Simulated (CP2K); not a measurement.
# B2NH5 (SMILES BNB): AM1

What is the vertical singlet–triplet gap of B2NH5 at AM1? 

The results are computed with CP2K 2026.2.

3 further runs of the same task are left out: 3 set aside as unsound or not needed. Runs told in other sessions of the task aren't counted.

## (1) The structure to begin with

B2NH5 has 8 atoms, charge 0, and is taken as a singlet. SMILES: `BNB`. The shape is that of a PBE0-D4/def2-TZVP optimisation.

Bond lengths: B1–N2 1.417 Å, N2–B3 1.417 Å, B1–H4 1.194 Å, B1–H5 1.197 Å, N2–H6 1.011 Å, B3–H7 1.197 Å, B3–H8 1.194 Å. Angles: B1–N2–B3 125.8°, B1–N2–H6 117.1°, B3–N2–H6 117.1°, N2–B1–H4 118.5°, N2–B1–H5 119.5°, N2–B3–H7 119.4°, N2–B3–H8 118.5°, H4–B1–H5 122.0°, H7–B3–H8 122.0°.

## (2) The energy at AM1

Contents of calc.inp:

```
&FORCE_EVAL
    METHOD Quickstep
    &DFT
        CHARGE 0
        MULTIPLICITY 1
        &QS
            METHOD AM1
            EPS_DEFAULT 1.0E-10
            &SE
                &COULOMB
                    CUTOFF [angstrom] 50
                    RC_RANGE [angstrom] 0
                &END
                &EXCHANGE
                    CUTOFF [angstrom] 50
                    RC_RANGE [angstrom] 0
                &END
            &END
        &END
        &POISSON
            PERIODIC NONE
            POISSON_SOLVER ANALYTIC
        &END
        &SCF
            SCF_GUESS ATOMIC
            EPS_SCF 1.0E-06
            MAX_SCF 100
            ADDED_MOS 4
            &DIAGONALIZATION
                ALGORITHM STANDARD
            &END
            &MIXING
                METHOD DIRECT_P_MIXING
                ALPHA 0.4
            &END
        &END
        &PRINT
            &MOMENTS
                PERIODIC F
                REFERENCE COM
                MAX_MOMENT 1
            &END
            &MO ON
                ENERGIES T
                OCCUPATION_NUMBERS T
                NDIGITS 6
                &EACH
                    QS_SCF 0
                &END
                ADD_LAST NUMERIC
            &END
            &HIRSHFELD OFF
            &END
        &END
    &END
    &SUBSYS
        &CELL
            ABC [angstrom] 15.1 15.7 14.4
            PERIODIC NONE
        &END
        &COORD
            B      6.630700     8.541350     6.423950
            N      7.718900     8.264150     7.288050
            B      8.154100     6.975550     7.684950
            H      6.009500     7.625050     5.977150
            H      6.361100     9.677650     6.163150
            H      8.229900     9.055950     7.653750
            H      9.090500     6.872250     8.422850
            H      7.568600     6.022350     7.268150
        &END
    &END
&END

&GLOBAL
    PROJECT_NAME calc
    RUN_TYPE ENERGY
    PRINT_LEVEL MEDIUM
&END
```

Run with:

```bash
$ OMP_NUM_THREADS=1 cp2k.psmp -i calc.inp -o calc.out
```

The log of the run:

```text
CP2K| version string:                                       CP2K version 2026.2
 CP2K| Input file name                                                  calc.inp

 GLOBAL| Basis set file name                                           BASIS_SET
 GLOBAL| Potential file name                                           POTENTIAL
 GLOBAL| Coordinate file name                                      __STD_INPUT__
 GLOBAL| Method name                                                        CP2K
 GLOBAL| Project name                                                       calc
 GLOBAL| Run type                                                         ENERGY
 GLOBAL| FFT library                                                       FFTW3
 GLOBAL| Diagonalization library                                       ScaLAPACK
 GLOBAL| Global print level                                               MEDIUM
 GLOBAL| Total number of message passing processes                             1
 GLOBAL| Number of threads for this process                                    1
 GLOBAL| CPU model name           Intel(R) Xeon(R) Platinum 8259CL CPU @ 2.50GHz

 CELL| Volume [angstrom^3]:                                          3413.808000
 CELL| Vector a [angstrom]:      15.100     0.000     0.000   |a| =    15.100000
 CELL| Vector b [angstrom]:       0.000    15.700     0.000   |b| =    15.700000
 CELL| Vector c [angstrom]:       0.000     0.000    14.400   |c| =    14.400000
 CELL| Angle (b,c), alpha [degree]:                                    90.000000
 CELL| Angle (a,c), beta  [degree]:                                    90.000000
 CELL| Angle (a,b), gamma [degree]:                                    90.000000
 CELL| Numerically orthorhombic:                                             YES
 CELL| Periodicity                                                          NONE

 GENERATE|  Preliminary Number of Bonds generated:                             0
 GENERATE|  Achieved consistency in connectivity generation.

                                   2008 - 2015

 SEMIEMPIRICAL|                             Coulomb Integral cutoff/taper values
 SEMIEMPIRICAL| Cutoff [a.u.]                                             94.486
 SEMIEMPIRICAL| Taper  [a.u.]                                             94.486
 SEMIEMPIRICAL| Range  [a.u.]                                              0.000

 SEMIEMPIRICAL|                            Exchange Integral cutoff/taper values
 SEMIEMPIRICAL| Cutoff [a.u.]                                             94.486
 SEMIEMPIRICAL| Taper  [a.u.]                                             94.486
 SEMIEMPIRICAL| Range  [a.u.]                                              0.000

 ATOMIC KIND INFORMATION

  1. Atomic kind: B                                     Number of atoms:       2

     Orbital Basis Set                                              Boron_STO-6G

       Number of orbital shell sets:                                           2
       Number of orbital shells:                                               2
       Number of primitive Cartesian functions:                               12
       Number of Cartesian basis functions:                                    4
       Number of spherical basis functions:                                    4
       Norm type:                                                              2

     AE Potential information for                                          Boron
       Gaussian exponent of the core charge distribution:               2.974420
       Electronic configuration (s p d ...):                       2   1   0   0

  2. Atomic kind: N                                     Number of atoms:       1

     Orbital Basis Set                                           Nitrogen_STO-6G

       Number of orbital shell sets:                                           2
       Number of orbital shells:                                               2
       Number of primitive Cartesian functions:                               12
       Number of Cartesian basis functions:                                    4
       Number of spherical basis functions:                                    4
       Norm type:                                                              2

     AE Potential information for                                       Nitrogen
       Gaussian exponent of the core charge distribution:               3.555556
       Electronic configuration (s p d ...):                       2   3   0   0

  3. Atomic kind: H                                     Number of atoms:       5

     Orbital Basis Set                                           Hydrogen_STO-6G

       Number of orbital shell sets:                                           1
       Number of orbital shells:                                               1
       Number of primitive Cartesian functions:                                6
       Number of Cartesian basis functions:                                    1
       Number of spherical basis functions:                                    1
       Norm type:                                                              2

     AE Potential information for                                       Hydrogen
       Gaussian exponent of the core charge distribution:              12.500000
       Electronic configuration (s p d ...):                       1   0   0   0

 MOLECULE KIND INFORMATION

 All atoms are their own molecule, skipping detailed information

 TOTAL NUMBERS AND MAXIMUM NUMBERS

  Total number of            - Atomic kinds:                                   3
                             - Atoms:                                          8
                             - Shell sets:                                    11
                             - Shells:                                        11
                             - Primitive Cartesian functions:                 66
                             - Cartesian basis functions:                     17
                             - Spherical basis functions:                     17

  Maximum angular momentum of the orbital basis functions:                     1

 MODULE QUICKSTEP: ATOMIC COORDINATES IN ANGSTROM

   Atom Kind Element         X             Y             Z       Z(eff)     Mass
      1    1 B     5      6.630700      8.541350      6.423950   3.0000  10.8110
      2    2 N     7      7.718900      8.264150      7.288050   5.0000  14.0067
      3    1 B     5      8.154100      6.975550      7.684950   3.0000  10.8110
      4    3 H     1      6.009500      7.625050      5.977150   1.0000   1.0079
      5    3 H     1      6.361100      9.677650      6.163150   1.0000   1.0079
      6    3 H     1      8.229900      9.055950      7.653750   1.0000   1.0079
      7    3 H     1      9.090500      6.872250      8.422850   1.0000   1.0079
      8    3 H     1      7.568600      6.022350      7.268150   1.0000   1.0079

 SCF PARAMETERS         Density guess:                                    ATOMIC
                        --------------------------------------------------------
                        max_scf:                                             100
                        max_scf_history:                                       0
                        max_diis:                                              4
                        --------------------------------------------------------
                        eps_scf:                                        1.00E-06
                        eps_scf_history:                                0.00E+00
                        eps_diis:                                       1.00E-01
                        eps_eigval:                                     1.00E-05
                        --------------------------------------------------------
                        level_shift [a.u.]:                             0.000000
                        added MOs                                         4    0
                        --------------------------------------------------------
                        Mixing method:                           DIRECT_P_MIXING
                        --------------------------------------------------------
                        No outer SCF

 PW_GRID| Information for grid number                                          1
 PW_GRID| Cutoff [a.u.]                                                      1.0
 PW_GRID| spherical cutoff:                                                   NO
 PW_GRID|   Bounds   1             -7       7                Points:          15
 PW_GRID|   Bounds   2             -7       7                Points:          15
 PW_GRID|   Bounds   3             -7       7                Points:          15
 PW_GRID| Volume element (a.u.^3)   6.826         Volume (a.u.^3)     23037.5186
 PW_GRID| Grid span                                                    FULLSPACE

 POISSON| Solver                                                        ANALYTIC
 POISSON| Periodicity                                                       NONE

 Extrapolation method: initial_guess

 Number of electrons:                                                         16
 Number of occupied orbitals:                                                  8
 Number of molecular orbitals:                                                12

 Number of orbital functions:                                                 17
 Number of independent orbital functions:                                     17

 SCF WAVEFUNCTION OPTIMIZATION

  Step     Update method      Time    Convergence         Total energy    Change
  ------------------------------------------------------------------------------
     1 P_Mix/Diag. 0.40E+00    0.0     0.66627818       -10.2995854835 -1.03E+01
     2 P_Mix/Diag. 0.40E+00    0.0     0.41820694       -11.9417166418 -1.64E+00
     3 P_Mix/Diag. 0.40E+00    0.0     0.26161822       -13.1489570306 -1.21E+00
     4 P_Mix/Diag. 0.40E+00    0.0     0.16413788       -13.9561774659 -8.07E-01
     5 P_Mix/Diag. 0.40E+00    0.0     0.10363094       -14.4716148165 -5.15E-01
     6 P_Mix/Diag. 0.40E+00    0.0     0.06601879       -14.7927149974 -3.21E-01
     7 DIIS/Diag.  0.46E-02    0.0     0.06639418       -14.9899887729 -1.97E-01
     8 DIIS/Diag.  0.57E-03    0.0     0.00459098       -15.2944732107 -3.04E-01
     9 DIIS/Diag.  0.79E-03    0.0     0.02738171       -15.2944712245  1.99E-06
    10 DIIS/Diag.  0.61E-02    0.0     0.02564124       -15.2941800424  2.91E-04
    11 DIIS/Diag.  0.29E-03    0.0     0.00128655       -15.2944751503 -2.95E-04
    12 DIIS/Diag.  0.12E-04    0.0     0.00002917       -15.2944763381 -1.19E-06
    13 DIIS/Diag.  0.44E-05    0.0     0.00001489       -15.2944763402 -2.09E-09
    14 DIIS/Diag.  0.66E-06    0.0     0.00000186       -15.2944763404 -2.79E-10
    15 DIIS/Diag.  0.72E-07    0.0     0.00000013       -15.2944763404 -4.57E-12

  *** SCF run converged in    15 steps ***

  Core-core repulsion energy [eV]:                            702.77083596292039
  Core Hamiltonian energy [eV]:                              -624.54730046288842
  Two-electron integral energy [eV]:                         -988.81480417001023
  Electronic energy [eV]:                                   -1118.95470254789348

  Total energy [eV]:                                         -416.18386658497320

  Atomic reference energy [eV]:                               414.79035024929101
  Heat of formation [kcal/mol]:                               -32.13525265960178

 MO| EIGENVALUES AND OCCUPATION NUMBERS
 MO|
 MO|  Index      Eigenvalue [a.u.]        Eigenvalue [eV]             Occupation
 MO|      1              -1.262630             -34.357919               2.000000
 MO|      2              -0.817091             -22.234171               2.000000
 MO|      3              -0.732092             -19.921233               2.000000
 MO|      4              -0.584556             -15.906576               2.000000
 MO|      5              -0.504948             -13.740339               2.000000
 MO|      6              -0.437045             -11.892590               2.000000
 MO|      7              -0.415265             -11.299933               2.000000
 MO|      8              -0.409344             -11.138813               2.000000
 MO|      9               0.060053               1.634112               0.000000
 MO|     10               0.084417               2.297101               0.000000
 MO|     11               0.117535               3.198286               0.000000
 MO|     12               0.119684               3.256777               0.000000
 MO| Sum:                                                              16.000000
 MO| E(Fermi):           -0.409344 a.u.        -11.138813 eV
 MO| Band gap:            0.469396 a.u.         12.772925 eV

 POPULATION ANALYSIS

  # Atom   Element   Kind        Atomic population                    Net charge
       1      B         1                 2.801912                      0.198088
       3      B         1                 2.801978                      0.198022
       2      N         2                 5.409525                     -0.409525
       4      H         3                 1.039446                     -0.039446
       5      H         3                 1.048451                     -0.048451
       6      H         3                 0.810808                      0.189192
       7      H         3                 1.048462                     -0.048462
       8      H         3                 1.039419                     -0.039419
 # Total charge                          16.000000                     -0.000000

 SE_DIPOLE| Dipole type                                             non-periodic
 SE_DIPOLE| Moment [a.u.]          -0.19331890      -0.29990856      -0.13841551
 SE_DIPOLE| Moment [Debye]         -0.49136759      -0.76229145      -0.35181711
 SE_DIPOLE| Derivative [a.u.]       0.00000000       0.00000000       0.00000000

 ENERGY| Total FORCE_EVAL ( QS ) energy [hartree]            -15.294476340448892

 MEMORY| Estimated peak process memory [MiB]                                 187

 -------------------------------------------------------------------------------
 ----                             MULTIGRID INFO                            ----
 -------------------------------------------------------------------------------
 total grid count     :           930              cutoff [a.u.]            1.00

 -------------------------------------------------------------------------------
 -                                                                             -
 -                                T I M I N G                                  -
 -                                                                             -
 -------------------------------------------------------------------------------
 SUBROUTINE                       CALLS  ASD         SELF TIME        TOTAL TIME
                                MAXIMUM       AVERAGE  MAXIMUM  AVERAGE  MAXIMUM
 CP2K                                 1  1.0    0.004    0.004    0.041    0.041
 qs_energies                          1  2.0    0.000    0.000    0.031    0.031
 scf_env_do_scf                       1  3.0    0.000    0.000    0.030    0.030
 scf_env_do_scf_inner_loop           15  4.0    0.001    0.001    0.029    0.029
 qs_scf_new_mos                      15  5.0    0.000    0.000    0.022    0.022
 calculate_dm_sparse                 15  6.0    0.000    0.000    0.013    0.013
 cp_dbcsr_plus_fm_fm_t               15  7.0    0.000    0.000    0.013    0.013
 dbcsr_multiply_generic              15  8.0    0.001    0.001    0.010    0.010
 qs_ks_update_qs_env                 15  5.0    0.000    0.000    0.006    0.006
 make_m2s                            30  9.0    0.000    0.000    0.005    0.005
 rebuild_ks_matrix                   15  6.0    0.000    0.000    0.005    0.005
 build_se_fock_matrix                15  7.0    0.000    0.000    0.005    0.005
 qs_init_subsys                       1  2.0    0.001    0.001    0.004    0.004
 build_fock_matrix_coulomb           15  8.0    0.001    0.001    0.004    0.004
 dbcsr_complete_redistribute         45  8.3    0.002    0.002    0.004    0.004
 -------------------------------------------------------------------------------

 -------------------------------------------------------------------------------
```

Wall time 1.1 s (1 thread of Intel Xeon Platinum 8259CL at 2.50GHz (Skylake/Cascade Lake), shared host); peak memory 0.22 GiB.

(Continued in part 2 of 2.)
